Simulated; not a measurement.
A set of cells, compared by their volume per atom.

Cell A: Sb (R-3m), 2 atoms in the cell, k-point mesh 10×10×10 on the run's own vectors.
```
CELL_PARAMETERS angstrom
     -2.16171     3.74418     0.00000
     -4.32341     0.00000     0.00000
     -2.16171     1.24806     3.68283
ATOMIC_POSITIONS crystal
  Sb 0.76393 0.76393 0.70821
  Sb 0.23607 0.23607 0.29179
```

Cell B: Sb (diamond, Fd-3m), 2 atoms in the cell; this is a structure built by hand that this text hasn't matched to a measured one, k-point mesh 10×10×10 on the run's own vectors.
```
CELL_PARAMETERS angstrom
      0.00000     3.44367     3.44367
      3.44367     0.00000     3.44367
      3.44367     3.44367     0.00000
ATOMIC_POSITIONS crystal
  Sb 0.00000 0.00000 0.00000
  Sb 0.25000 0.25000 0.25000
```

Computed with an electronic-structure code (plane waves, PAW), the program's default PAW set. Each column's cells are at rest at that level. No structure search was made; lower ones may exist. The meshes named are those of the closing points.

Values (Å³):

```tsv
system	PBE+D3(BJ)	r2SCAN+D4 (own geometry)
A	29.81	30.84
B	40.84	41.25
```

With PBE+D3(BJ) the value of B exceeds that of A by 11.03 Å³. With r2SCAN+D4 (own geometry) the value of B exceeds that of A by 10.41 Å³.

The program is an electronic-structure code.
